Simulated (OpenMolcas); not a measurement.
# A workflow on NO2 (nitrogen dioxide), part 2 of 2

OpenMolcas 26.06. The steps go on from the part before.

## (3) A single-point energy at FCI/STO-3G (run 2)

File step2.inp:

```
&GATEWAY
  BasLib = $CurrDir
  Coord
  3
  angstrom
  O        0.129469      -1.357296      -0.072171
  N       -0.345761      -0.284216      -0.218681
  O        0.055690       1.091300       0.145270
  Basis = STO-3G
  Group = NoSym

&SEWARD

&RASSCF
  FileOrb = $CurrDir/step1.RasOrb
  Spin = 2
  Nactel = 17 0 0
  Inactive = 3
  Ras2 = 12
  CIRoot = 3 3 1
  OrbListing = Nothing
  CIOnly
```

The basis set STO-3G is read from a file made from the Basis Set Exchange's data (not shown).

Run with:

```
export MOLCAS_MEM=1860
pymolcas step2.inp > step2.log
```

Log:

```text
--- Start Module: gateway ---

                                              &GATEWAY

                       available to each process: 1.9 GB of memory, 1 thread

 Basis Set     1 Label: O.STO-3G
 Basis set is read from library:.
 basistype.tbl is not found

 Basis Set     2 Label: N.STO-3G
 Basis set is read from library:.
 basistype.tbl is not found

 Basis Set     3 Label: O.STO-3G
 Basis set is read from library:.
 basistype.tbl is not found

++    Symmetry information:
      ---------------------

                    Character Table for C1

                             E
                    a        1  x, y, xy, Rz, z, xz, Ry, yz, Rx, I
--

++    Basis set information:
      ----------------------

      Basis set label: O.STO-3G.........

      Electronic valence basis set:
      ------------------
      Associated Effective Charge   8.000000 au
      Associated Actual Charge      8.000000 au
      Nuclear Model: Point charge

      Shell  nPrim  nBasis  Cartesian Spherical Contaminant
         s       6       2        X
         p       3       1        X

      Basis set label: N.STO-3G.........

      Electronic valence basis set:
      ------------------
      Associated Effective Charge   7.000000 au
      Associated Actual Charge      7.000000 au
      Nuclear Model: Point charge

      Shell  nPrim  nBasis  Cartesian Spherical Contaminant
         s       6       2        X
         p       3       1        X

      Basis set label: O.STO-3G.........

      Electronic valence basis set:
      ------------------
      Associated Effective Charge   8.000000 au
      Associated Actual Charge      8.000000 au
      Nuclear Model: Point charge

      Shell  nPrim  nBasis  Cartesian Spherical Contaminant
         s       6       2        X
         p       3       1        X
--

++    Molecular structure info:
      -------------------------

                    ************************************************
                    **** Cartesian Coordinates / bohr, angstrom ****
                    ************************************************

     Center  Label                x              y              z                     x              y              z
        1      O1               0.244661      -2.564918      -0.136383              0.129469      -1.357296      -0.072171
        2      N2              -0.653394      -0.537090      -0.413247             -0.345761      -0.284216      -0.218681
        3      O3               0.105239       2.062258       0.274521              0.055690       1.091300       0.145270

                    ***************************************
                    *    InterNuclear Distances / bohr    *
                    ***************************************

               1 O1            2 N2            3 O3
    1 O1       0.000000
    2 N2       2.235003        0.000000
    3 O3       4.647476        2.793772        0.000000

                    *******************************************
                    *    InterNuclear Distances / angstrom    *
                    *******************************************

               1 O1            2 N2            3 O3
    1 O1       0.000000
    2 N2       1.182713        0.000000
    3 O3       2.459339        1.478400        0.000000

                    **************************************
                    *    Valence Bond Angles / degree    *
                    **************************************
                          Atom centers                 Phi
                      1 O1       2 N2       3 O3       134.79
--

            Nuclear Potential Energy             58.87139449 au

--- Stop Module: gateway /rc=_RC_ALL_IS_WELL_ ---

--- Start Module: seward ---

                                              &SEWARD

                       available to each process: 1.9 GB of memory, 1 thread

               SEWARD will generate:
                  Multipole Moment integrals up to order  2
                  Kinetic Energy integrals
                  Nuclear Attraction integrals (point charge)
                  One-Electron Hamiltonian integrals
                  Velocity integrals
                  Orbital angular momentum around ( -0.0772  -0.3383  -0.0778 )
                  Velocity quadrupole around ( -0.0772  -0.3383  -0.0778 )
                  Two-Electron Repulsion integrals

                   Integrals are discarded if absolute value <: 1.00E-14
                   Integral cutoff threshold is set to       <: 1.00E-16

            Nuclear Potential Energy             58.87139449 au

      Basis set specifications :
      Symmetry species         a
      Basis functions           15

--- Stop Module: seward /rc=_RC_ALL_IS_WELL_ ---

--- Start Module: rasscf ---

                                              &RASSCF

                       available to each process: 1.9 GB of memory, 1 thread

      Header of the ONEINT file:
      --------------------------

      OrdInt status: non-squared

      Cartesian coordinates in angstrom:
      -----------------------------------------------------
      No.  Label        X            Y            Z
      -----------------------------------------------------
       1   O1         0.12946900  -1.35729600  -0.07217100
       2   N2        -0.34576100  -0.28421600  -0.21868100
       3   O3         0.05569000   1.09130000   0.14527000
      -----------------------------------------------------
      Nuclear repulsion energy =   58.87139449

++    Wave function specifications:
      -----------------------------

      Number of closed shell electrons           6
      Number of electrons in active shells      17
      Max number of holes in RAS1 space          0
      Max nr of electrons in RAS3 space          0
      Number of inactive orbitals                3
      Number of active orbitals                 12
      Number of secondary orbitals               0
      Spin quantum number                      0.5
      State symmetry                             1
--

++    Orbital specifications:
      -----------------------

      Symmetry species                           1
                                                 a
      Frozen orbitals                            0
      Inactive orbitals                          3
      Active orbitals                           12
      RAS1 orbitals                              0
      RAS2 orbitals                             12
      RAS3 orbitals                              0
      Secondary orbitals                         0
      Deleted orbitals                           0
      Number of basis functions                 15
--

++    CI expansion specifications:
      ----------------------------

      Number of CSFs                         56628
      Number of determinants                108900
      Number of root(s) required                 3
      Root chosen for geometry opt.              3
      CI roots used                              1     2     3
      weights                                0.333 0.333 0.333
      highest root included in the CI            3
      max. size of the explicit Hamiltonian    200
--

++    Optimization specifications:
      ----------------------------

      RASSCF algorithm: Conventional
      Maximum number of macro iterations       200
      Maximum number of SX iterations          100
      Threshold for RASSCF energy            1.000E-08
      Threshold for max MO rotation          1.000E-01
      Threshold for max BLB element          1.000E-04
      Level shift parameter                  5.000E-01
      Make Quasi-Newton update
--

      The MO-coefficients are taken from the file:
      step1.RasOrb
      Title: RASSCF canonical orbitals for CASPT2

      Total molecular charge    0.00

      ************************************************************************************************************************
      *                                            Wave function control section                                             *
      ************************************************************************************************************************

                                         CASCI only, no orbital optimization will be done.
                                         -------------------------------------------------

          iter iter root      energy       change     param      element    value   shift minimum  type update hh:mm:ss
 Nr of preliminary CI iterations:  31
        1   1    0    0  -201.46009902    0.00E+00   0.00E+00    1  15 1  3.52E-03*  0.00   0.00    SX    NO    0:00:45

      ************************************************************************************************************************
                                                      Wave function printout:
                       occupation of active orbitals, and spin coupling of open shells (u,d: Spin up or down)
      ************************************************************************************************************************

      Note: transformation to natural orbitals
      has been made, which may change the order of the CSFs.

      printout of CI-coefficients larger than  0.05 for root  1
      energy=    -201.501133
      conf/sym  111111111111     Coeff  Weight
             1  22222222u000  -0.73496 0.54017
             2  2222222u2000  -0.36303 0.13179
             6  222222u2du00  -0.05567 0.00310
             8  222222ud2u00  -0.17617 0.03104
            11  222222u2ud00   0.17351 0.03011
            12  222222uu2d00   0.28573 0.08164
            17  22222202u200  -0.07908 0.00625
            22  2222222ud0u0  -0.06000 0.00360
            24  2222222020u0   0.07314 0.00535
            30  222222ududu0   0.05731 0.00328
            32  222222uuddu0   0.05955 0.00355
            47  222222uduud0   0.06369 0.00406
            52  222222uuudd0   0.08752 0.00766
            58  22222220u020  -0.07618 0.00580
           213  22222u2d2u00   0.07322 0.00536
           215  22222u22ud00  -0.08172 0.00668
           216  22222u2u2d00  -0.10669 0.01138
           220  22222ud2u200  -0.07237 0.00524
           581  2222u2u22d00   0.05023 0.00252
           612  2222u22u20d0  -0.06022 0.00363
           945  222u22u22d00   0.05180 0.00268
           976  222u222u20d0  -0.05501 0.00303
          2396  22222022u200  -0.08710 0.00759

      printout of CI-coefficients larger than  0.05 for root  2
      energy=    -201.441760
      conf/sym  111111111111     Coeff  Weight
             3  222222u22000   0.87016 0.75718
             9  222222022u00   0.05596 0.00313
            19  222222u02200  -0.05007 0.00251
            25  222222ud20u0   0.08687 0.00755
            51  2222220u2ud0   0.05584 0.00312
            62  222222u02020  -0.10305 0.01062
           211  22222u222000  -0.30745 0.09452
           214  22222ud22u00   0.06274 0.00394
           217  22222uu22d00   0.06113 0.00374
           226  22222u022200   0.09389 0.00882
           228  22222u2d20u0  -0.05920 0.00350
          1006  222u22ud2020   0.05685 0.00323
          2398  222220u22200   0.15146 0.02294
          6906  2222uuu22d0d   0.05075 0.00258

      printout of CI-coefficients larger than  0.05 for root  3
      energy=    -201.437404
      conf/sym  111111111111     Coeff  Weight
             1  22222222u000   0.52848 0.27929
             2  2222222u2000  -0.55589 0.30902
             6  222222u2du00  -0.09850 0.00970
             8  222222ud2u00  -0.27332 0.07470
            11  222222u2ud00   0.05228 0.00273
            12  222222uu2d00   0.37927 0.14385
            22  2222222ud0u0   0.10529 0.01109
            33  222222u02du0   0.07107 0.00505
            52  222222uuudd0  -0.05132 0.00263
            58  22222220u020   0.07282 0.00530
           213  22222u2d2u00   0.08594 0.00739
           216  22222u2u2d00  -0.13124 0.01722
           220  22222ud2u200   0.07444 0.00554
           942  222u22d22u00   0.07527 0.00567
           945  222u22u22d00   0.08950 0.00801
           954  222u22022200   0.05604 0.00314
           976  222u222u20d0  -0.06822 0.00465
          2396  22222022u200   0.07772 0.00604
          2397  2222202u2200  -0.06586 0.00434

      Natural orbitals and occupation numbers for root  1
      sym 1:   1.997251   1.997453   1.984114   1.946798   1.969602   1.938287   1.851778   1.886269   1.075895   0.214637
               0.107618   0.030299

      Natural orbitals and occupation numbers for root  2
      sym 1:   1.997474   1.997903   1.992397   1.971228   1.975903   1.892962   1.000654   1.908777   1.996994   0.127447
               0.107895   0.030366

      Natural orbitals and occupation numbers for root  3
      sym 1:   1.997515   1.997168   1.987053   1.945544   1.965518   1.936945   1.745944   1.193034   1.769262   0.327752
               0.103353   0.030912

      ************************************************************************************************************************
      *                                                    Final results                                                     *
      ************************************************************************************************************************

++    Final optimization conditions:
      ------------------------------

      Average CI energy                            -201.46009902
      RASSCF energy for state  3                   -201.43740381
      Super-CI energy                                 0.00000000
      RASSCF energy change                            0.00000000
      Max change in MO coefficients               0.000E+00
      Max non-diagonal density matrix element     0.000E+00
      Maximum BLB matrix element                  3.524E-03
      (orbital pair   1,  15 in symmetry   1)
      Norm of electronic gradient            7.813E-03
--

      Final state energy(ies):
      ------------------------

::    RASSCF root number  1 Total energy:   -201.50113290
::    RASSCF root number  2 Total energy:   -201.44176034
::    RASSCF root number  3 Total energy:   -201.43740381
      Von Neumann Entropy (Root   1) =  1.44637

      Mulliken population analysis for root number:  1
      -----------------------------------------------

++    Molecular charges:
      ------------------

      Mulliken charges per centre
      ---------------------------

                O1      N2      O3
      Total    8.0346  6.9443  8.0211

      N-E     -0.0346  0.0557 -0.0211

      Total electronic charge=   23.000000

      Total            charge=   -0.000000
--

      Expectation values of various properties for root number:  1
      -----------------------------------------------------------

++    Molecular properties:
      ---------------------

      Charge (e):
                      =   -0.0000
      Dipole Moment (debye):
      Origin of the operator (angstrom)=   -0.0409   -0.1790   -0.0412
                   X=  3.0833E-01               Y= -1.9065E-01               Z=  1.4827E-01           Total=  3.9166E-01
      Quadrupole Moment (debye*angstrom):
      Origin of the operator (angstrom)=   -0.0409   -0.1790   -0.0412
                  XX= -1.3774E+01              XY=  3.9265E-01              XZ= -3.5127E-01              YY= -1.5198E+01
                  YZ= -1.1214E-02              ZZ= -1.3248E+01
      In traceless form (debye*angstrom)
                  XX=  4.4901E-01              XY=  5.8897E-01              XZ= -5.2690E-01              YY= -1.6872E+00
                  YZ= -1.6822E-02              ZZ=  1.2382E+00
--

      Mulliken spin population analysis for root number:  1
      ---------------------------------------------------

++    Molecular charges:
      ------------------

      Mulliken spin population per centre
      ---------------------------

                O1      N2      O3
      Total    0.1784  0.1840  0.6376

      Total electronic spin=    1.000000
--

      Von Neumann Entropy (Root   2) =  1.26018

      Mulliken population analysis for root number:  2
      -----------------------------------------------

++    Molecular charges:
      ------------------

      Mulliken charges per centre
      ---------------------------

                O1      N2      O3
      Total    8.0209  6.9629  8.0161

      N-E     -0.0209  0.0371 -0.0161

      Total electronic charge=   23.000000

      Total            charge=   -0.000000
--

      Expectation values of various properties for root number:  2
      -----------------------------------------------------------

++    Molecular properties:
      ---------------------

      Charge (e):
                      =   -0.0000
      Dipole Moment (debye):
      Origin of the operator (angstrom)=   -0.0409   -0.1790   -0.0412
                   X=  6.7537E-01               Y= -1.8316E-01               Z=  3.4945E-01           Total=  7.8217E-01
      Quadrupole Moment (debye*angstrom):
      Origin of the operator (angstrom)=   -0.0409   -0.1790   -0.0412
                  XX= -1.4372E+01              XY=  2.7239E-01              XZ= -1.1386E+00              YY= -1.5165E+01
                  YZ= -1.5977E-01              ZZ= -1.2873E+01
      In traceless form (debye*angstrom)
                  XX= -3.5332E-01              XY=  4.0859E-01              XZ= -1.7079E+00              YY= -1.5427E+00
                  YZ= -2.3966E-01              ZZ=  1.8960E+00
--

      Mulliken spin population analysis for root number:  2
      ---------------------------------------------------

++    Molecular charges:
      ------------------

      Mulliken spin population per centre
      ---------------------------

                O1      N2      O3
      Total    0.1383 -0.1464  1.0081

      Total electronic spin=    1.000000
--

      Von Neumann Entropy (Root   3) =  1.63494

      Mulliken population analysis for root number:  3
      -----------------------------------------------

++    Molecular charges:
      ------------------

      Mulliken charges per centre
      ---------------------------

                O1      N2      O3
      Total    8.0145  6.9816  8.0040

      N-E     -0.0145  0.0184 -0.0040

      Total electronic charge=   23.000000

      Total            charge=    0.000000
--

      Expectation values of various properties for root number:  3
      -----------------------------------------------------------

++    Molecular properties:
      ---------------------

      Charge (e):
                      =    0.0000
      Dipole Moment (debye):
      Origin of the operator (angstrom)=   -0.0409   -0.1790   -0.0412
                   X=  5.3248E-01               Y= -8.3396E-02               Z=  2.8193E-01           Total=  6.0825E-01
      Quadrupole Moment (debye*angstrom):
      Origin of the operator (angstrom)=   -0.0409   -0.1790   -0.0412
                  XX= -1.4030E+01              XY=  9.2730E-02              XZ= -5.3094E-01              YY= -1.4707E+01
                  YZ= -1.2487E-01              ZZ= -1.3342E+01
      In traceless form (debye*angstrom)
                  XX= -5.1558E-03              XY=  1.3909E-01              XZ= -7.9641E-01              YY= -1.0207E+00
                  YZ= -1.8731E-01              ZZ=  1.0259E+00
--

      Mulliken spin population analysis for root number:  3
      ---------------------------------------------------

++    Molecular charges:
      ------------------

      Mulliken spin population per centre
      ---------------------------

                O1      N2      O3
      Total    0.3258  0.0556  0.6187

      Total electronic spin=    1.000000
--

      Average orbitals are written to the RASORB file
      Natural orbitals for root   1 are written to the RASORB.1 file
      Natural orbitals for root   2 are written to the RASORB.2 file
      Natural orbitals for root   3 are written to the RASORB.3 file
      Spin density orbitals for root   1 are written to the SPDORB.1 file
      Spin density orbitals for root   2 are written to the SPDORB.2 file
      Spin density orbitals for root   3 are written to the SPDORB.3 file

--- Stop Module: rasscf /rc=_RC_ALL_IS_WELL_ ---
           step2.SpdOrb.1 step2.SpdOrb.2 step2.SpdOrb.3 xmldump
--- Module rasscf spent 49 seconds ---

.##################.
.# Happy landing! #.
.##################.

    Timing: Wall=50.17 User=48.42 System=1.74
```

Run time: 50 s. Hardware: 1 thread of Arm Neoverse V1, shared host; peak memory 0.37 GiB.

The roots found:

| excited state | energy (eV) |
| --- | --- |
| 1 | 1.616 |
| 2 | 1.734 |

## (4) Outcome

This closing draws on all 2 parts.

```
                                                            quantity          value
                                    run 1, ROHF/STO-3G: total energy  -201.28345 Eh
                                   run 1, ROHF/STO-3G: dipole moment         0.67 D
                                     run 2, FCI/STO-3G: total energy  -201.50113 Eh
run 2, FCI/STO-3G: lowest excitation energy within this active space        1.62 eV
```

In words: Mulliken charges (run 1, ROHF/STO-3G) run from -0.08 on O1 to +0.08 on N2. Excitation energies in a minimal basis are rough.
